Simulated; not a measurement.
Input file for the program: R-CCSD(T)/aug-cc-pVDZ on C3H6O (SMILES CC(C)=O) with ghost functions, monomers drawn apart or pushed together.

Input:
```yaml
crystal:
  periodic: [false, false, false]
  atoms:
    - {symbol: C, position_ang: [0.64134222, -0.16128544, 6.15474849]}
    - {symbol: C, position_ang: [0.45174254, 0.13778901, 4.68444966]}
    - {symbol: C, position_ang: [0.51377407, 1.59354918, 4.28007613]}
    - {symbol: O, position_ang: [0.26037004, -0.74203237, 3.87690986]}
    - {symbol: H, position_ang: [1.63274863, 0.16797388, 6.47675513]}
    - {symbol: H, position_ang: [-0.08602409, 0.39362403, 6.75238743]}
    - {symbol: H, position_ang: [0.53339551, -1.22784478, 6.33644702]}
    - {symbol: H, position_ang: [0.41569935, 1.68966430, 3.20168769]}
    - {symbol: H, position_ang: [-0.28835419, 2.14983771, 4.77222217]}
    - {symbol: H, position_ang: [1.45556232, 2.03948412, 4.60912456]}
basis:
  gaussian:
    orbitals: aug-cc-pVDZ
    ghost_atoms:
      - {symbol: H, position_ang: [-0.34819692, -0.23171982, -0.37029810]}
      - {symbol: H, position_ang: [-0.25523136, -0.43205205, 0.34241316]}
magnetization: {spin_polarized: false}
correlation: {method: ccsd_t, electrons: outside_noble_gas}
scf: {lower_state_search: off}
```

Program output:

```
WARN dft: RAYON_NUM_THREADS=2 ignored (pool sized by the plan → 2); use --threads N
Functional definition: HF
these checks for a lower state are left out or cut short: stability, starts, cluster_reference, orbital_swaps, neighbouring_geometries, increment
integrals: 0.55 GiB planned
1603 factors; integrals over basis functions are off by at most 9.4e-4 eV
mean field: 0.51 GiB planned
mean field evaluation 1: about -5220.2567 eV, gradient 4.0e1 eV
mean field evaluation 2: about -5220.2579 eV, gradient 4.0e1 eV
mean field evaluation 4: about -5224.1863 eV, gradient 5.4e0 eV
mean field evaluation 8: about -5224.2828 eV, gradient 4.5e-1 eV
mean field -5224.28448592 eV, -191.9889137105 hartree, gradient 2.6e-6 eV, S^2 0.000000; 0 other end points of the search recorded, 0 dependent functions left out
4 core orbitals not correlated
reference -5224.28448592 eV, -191.9889137105 hartree; 12, 12 occupied and 148, 148 virtual orbitals, 1603 factors
second order -17.03898205 eV of doubles, -0.00000000 eV of singles
coupled cluster: 1.63 GiB planned
cycle   1  -17.50156261 eV  change   -4.6e-1 eV  update   1.0e-1
cycle   2  -17.96892691 eV  change   -4.7e-1 eV  update   3.2e-2
cycle   3  -18.10351863 eV  change   -1.3e-1 eV  update   1.7e-2
cycle   4  -18.09937839 eV  change    4.1e-3 eV  update   4.4e-3
cycle   5  -18.09866918 eV  change    7.1e-4 eV  update   2.0e-3
cycle   6  -18.09916033 eV  change   -4.9e-4 eV  update   6.6e-4
cycle   7  -18.09898071 eV  change    1.8e-4 eV  update   2.5e-4
cycle   8  -18.09891670 eV  change    6.4e-5 eV  update   8.9e-5
cycle   9  -18.09893896 eV  change   -2.2e-5 eV  update   3.4e-5
cycle  10  -18.09895353 eV  change   -1.5e-5 eV  update   1.1e-5
perturbative correction -0.63532781 eV, -0.0233478665 hartree
Total energy: -5243.01876727 eV, -192.6773858515 hartree
Checks for a lower state left out: stability, starts, cluster_reference, orbital_swaps, neighbouring_geometries, increment
```

The calculation finished and met its thresholds.

Cost: about 60 core-seconds (a rough figure).
